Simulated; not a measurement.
Geometry (Å), basis cc-pVQZ:
```xyz
3

O      1.06983    -0.18779     0.05497
N     -0.00660     0.46114     0.01022
O     -1.06405    -0.21571    -0.06391
```

Output of a run of the program:

```
WARN dft: RAYON_NUM_THREADS=1 ignored (pool sized by the plan → 1); use --threads N
Functional definition: HF
integrals: 0.07 GiB planned
231 factors; integrals over basis functions are off by at most 1.2e0 eV
396 factors; integrals over basis functions are off by at most 6.1e-1 eV
mean field: 0.26 GiB planned
mean field evaluation 1: about -5552.5506 eV, gradient 4.2e1 eV
mean field evaluation 2: about -5554.4200 eV, gradient 2.9e1 eV
mean field evaluation 4: about -5555.7701 eV, gradient 1.5e0 eV
mean field evaluation 8: about -5555.7810 eV, gradient 1.4e-6 eV
mean field -5555.78098597 eV, -204.1711853907 hartree, gradient 1.3e-6 eV, S^2 0.000000; 0 other end points of the search recorded, 0 dependent functions left out
3 core orbitals not correlated
reference -5555.78098597 eV, -204.1711853907 hartree; 9, 9 occupied and 153, 153 virtual orbitals, 396 factors
second order -20.15283829 eV of doubles, -0.00000000 eV of singles
Total energy: -5575.93382426 eV, -204.9117885377 hartree
```

### Question
Write an input that produces this run.

### Answer
One answer among several that fit: 
```yaml
crystal:
  periodic: [false, false, false]
  atoms:
    - {symbol: O, position_ang: [1.06982681, -0.18778777, 0.05497058]}
    - {symbol: N, position_ang: [-0.00660330, 0.46114076, 0.01021508]}
    - {symbol: O, position_ang: [-1.06404892, -0.21571040, -0.06390877]}
basis:
  gaussian:
    orbitals: cc-pVQZ
    fitting: {mean_field: def2-universal-jkfit, correlation: cc-pVQZ-RIFIT.json}
total_charge: -1
magnetization: {spin_polarized: false}
correlation: {method: mp2, electrons: outside_noble_gas}
``` A basis named .json is the Basis Set Exchange file of that set.

Keys are those of the program.
